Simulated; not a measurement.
Elastic constant C12 (GPa) of 20 transition metals, computed with PBE (PAW) and with LDA (plane waves, PAW). The set holds measured phases with no doubt noted on the run or the magnetic state but for the caveats below. 6 more of the class have both values but aren't in it, for one of these reasons: built or high-temperature cells, doubts on the run or the magnetic state, unlike cells, values of zero, layered or molecular crystals. Solids without a value at one level (not run, failed, or a magnetic order lost), or held back for tests, aren't counted.

All rows, in order of the shift (worked out from unrounded values):

```json
[
 {"solid": "hcp Y", "PBE": "25.0", "LDA": "24.9", "shift (%)": "-0.3"},
 {"solid": "hcp Sc", "PBE": "37.7", "LDA": "40.6", "shift (%)": "+7.6"},
 {"solid": "hcp Re", "PBE": "266", "LDA": "295", "shift (%)": "+10.8"},
 {"solid": "hcp Os", "PBE": "220", "LDA": "252", "shift (%)": "+14.8"},
 {"solid": "hcp Tc", "PBE": "219", "LDA": "252", "shift (%)": "+15.1"},
 {"solid": "hcp Zr", "PBE": "65.0", "LDA": "75.5", "shift (%)": "+16.1"},
 {"solid": "hcp Hf", "PBE": "69.5", "LDA": "80.7", "shift (%)": "+16.2"},
 {"solid": "fcc Ir", "PBE": "229", "LDA": "272", "shift (%)": "+18.5"},
 {"solid": "hcp Ti", "PBE": "82.7", "LDA": "98.6", "shift (%)": "+19.2"},
 {"solid": "hcp Ru", "PBE": "181", "LDA": "217", "shift (%)": "+20.0"},
 {"solid": "hcp Co", "PBE": "169", "LDA": "206", "shift (%)": "+22"},
 {"solid": "fcc Pt", "PBE": "219", "LDA": "270", "shift (%)": "+23"},
 {"solid": "double-hcp La", "PBE": "15.3", "LDA": "18.9", "shift (%)": "+24"},
 {"solid": "fcc Rh", "PBE": "179", "LDA": "225", "shift (%)": "+26"},
 {"solid": "fcc Ni", "PBE": "157", "LDA": "208", "shift (%)": "+33"},
 {"solid": "bcc Fe", "PBE": "147", "LDA": "197", "shift (%)": "+34"},
 {"solid": "fcc Pd", "PBE": "152", "LDA": "205", "shift (%)": "+35"},
 {"solid": "fcc Cu", "PBE": "123", "LDA": "166", "shift (%)": "+35"},
 {"solid": "fcc Au", "PBE": "131", "LDA": "184", "shift (%)": "+40"},
 {"solid": "fcc Ag", "PBE": "81.0", "LDA": "124", "shift (%)": "+53"}
]
```

The shift from PBE to LDA has a median of +21 %, and eight in ten lie between +10.5 % and +36 %; LDA is the larger in 19 of 20. Each level is at its own cell, so the shift holds the change of volume too.

The program's runs of these crystals have no spin polarisation, but for bcc Fe, hcp Co, fcc Ni.

Density-functional runs with spin start from parallel moments for bcc Fe, parallel moments for hcp Co, parallel moments for fcc Ni.

Spin–orbit coupling is left out, also for the solids with elements from indium on (fcc Pt, hcp Os, double-hcp La, fcc Ir, hcp Re, hcp Hf, fcc Au); its size isn't shown.

Each level is taken at its own relaxed cell. The program's density-functional and Hartree–Fock values are scalar-relativistic unless marked +SOC, with PAW data made under PBE.
